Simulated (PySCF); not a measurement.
Compound: methylamine, CH₅N.
Structure used (GFN2-xTB, normal-mode sample at 300 K), in Å, numbered top down from 1:
```xyz
7
CH5N angstrom
C     -0.5403    0.0243    0.0435
N      0.8031    0.0764   -0.3637
H     -0.8551   -0.2857    1.0504
H     -1.0612   -0.7280   -0.5749
H     -1.0543    1.0411   -0.1281
H      1.3809    0.6809    0.2094
H      1.2004   -0.8516   -0.4925
```

Level of theory: TDDFT wB97X-D/def2-SVPD, vertical, gas phase, core orbitals frozen in the response in PySCF 2.14.0, density-fitted response routines. The geometry is no minimum: it is one classical normal-mode sample at 300 K about the GFN2-xTB minimum, 0.19 eV above it at that level.

Transition dipole moments from the ground state, in atomic units and in the frame of the coordinates above (overall signs are arbitrary), for the states with f of 0.002 or more among the lowest 4:

```csv
state,E (eV),μx,μy,μz
S1,6.294,0.070,-0.095,0.181
S2,7.528,0.080,-0.255,0.474
S3,7.943,-0.039,-0.256,-0.077
S4,8.861,0.619,0.003,-0.379
```

Problem. Work out the oscillator strengths.

Solution. f = (2/3) ΔE |μ|² with ΔE in hartree (27.2114 eV).

```csv
state,|μ|² (au),|μ| (D),f
S1,0.047,0.55,0.007
S2,0.296,1.38,0.055
S3,0.073,0.69,0.014
S4,0.527,1.84,0.114
```

Problem. What angle do the transition dipoles of S3 and S4 make?

Solution. |cos θ| = |μa·μb| / (|μa| |μb|) = 0.02, so θ ≈ 89° (taken between 0 and 90°, since the signs are arbitrary).

Problem. How is the summed strength of these states shared among x, y and z?

Solution. (2/3) Σ ΔE μα² gives 0.085 for x, 0.026 for y and 0.079 for z, 0.190 in all.

Problem. What peak molar absorption coefficient would the strongest computed level give as a lone Gaussian band 0.3 eV wide at half height?

Solution. ε(max) = 2.175×10⁸ f / FWHM, with the width in cm⁻¹. S4: 2.175×10⁸ × 0.1143 / 2420 ≈ 10000 L mol⁻¹ cm⁻¹.

Without π bonds the low states may be Rydberg-like; a valence basis with one diffuse set may place them up to an eV too high.

Time and hardware: the TDDFT wB97X-D/def2-SVPD run behind this (7 atoms in its input) took 1.7 s of wall time on one thread (processor not recorded).
